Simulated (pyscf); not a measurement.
Optimised with ωB97X-D3(BJ)/def2-SVP in PySCF.

SMILES: ClC[C]CCl
```xyz
9

Cl     1.4660    -0.9410    -0.0659
C      0.8624     0.7436    -0.3308
C     -0.3077     1.0837    -1.0982
C     -1.3459     0.1934    -1.5493
Cl    -1.5870    -1.4952    -0.9470
H      0.5407     1.1618     0.6507
H      1.7321     1.3490    -0.6247
H     -2.3327     0.6786    -1.5352
H     -1.0648     0.1472    -2.6265
```
Charge 0, spin multiplicity 1.

Problem. What is the homolytic dissociation enthalpy (298 K, ωB97M-D3(BJ)/def2-TZVP) of the C–Cl bond of `[Cl][CH2][C][CH2][Cl]` [singlet], to Cl• + H₂C=C•–CH₂–Cl?

Solution. C–Cl to Cl• + H₂C=C•–CH₂–Cl: 1.09 eV. The 7 functionals that were run give +0.93 (B3LYP-D3(BJ)) to +1.16 eV (PBE). The radicals are drawn with the spin at the cut bond; how far it spreads was not checked. Cl–CH₂–C:–CH₂–Cl [singlet] lies 3.10 eV over its isomer H₃C–C(Cl)=CH–Cl, and others may lie lower still (electronic energy, ωB97M-D3(BJ)). H₂C=C•–CH₂–Cl lies 1.02 eV over its isomer •H₂C–CH=CH–Cl, and others may lie lower still (electronic energy, ωB97M-D3(BJ)). Left out: the spin-orbit lowering of Cl.
